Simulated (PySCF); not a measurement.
Gas-phase reaction: 5 ethylsilane = 5 SiH4 + 2 C3H7 (i-propyl) + C4H6 (cyclic)

Energies from PySCF, thermal terms from the rigid-rotor harmonic-oscillator model, ideal gas at 1 bar. † marks an energy on the PBE0/def2-TZVP geometry and frequencies; other levels use their own. MP2 freezes the core. 6-31G* has spherical d functions here. Open shells (unrestricted): C3H7 (i-propyl) (multiplicity 2); the rest are closed-shell singlets. MP2 isn't extrapolated to the basis-set limit; its ΔH°(298 K) is 658.3 kJ in def2-SVP and 697.2 kJ in def2-TZVPP. The harmonic model lacks anharmonicity and excited electronic states, which grow with temperature; levels with a mode under 35 cm⁻¹ are left out. Internal rotation in ethylsilane, C3H7 (i-propyl) is treated as a harmonic vibration of one conformer, which makes the entropy rough.

ΔH° and ΔS° at 298 K: BLYP/def2-TZVP† 560 kJ, 382 J/K; HF/6-31G* 503 kJ, 380 J/K; HF/def2-TZVP† 490 kJ, 382 J/K; MP2/def2-TZVPP† 697 kJ, 382 J/K.

Q: With the heat capacities included, give log10 K (1 bar) at 500, 800, 1000, 1600, 2000 K from BLYP/def2-TZVP†, HF/6-31G*, HF/def2-TZVP†, MP2/def2-TZVPP†.

A: 
```csv
T (K),BLYP/def2-TZVP†,HF/6-31G*,HF/def2-TZVP†,MP2/def2-TZVPP†
500,-38.6,-32.7,-31.3,-52.9
800,-16.8,-13.2,-12.3,-25.8
1000,-9.7,-6.8,-6.0,-16.8
1600,0.8,2.6,3.1,-3.6
2000,4.2,5.6,6.0,0.6
```
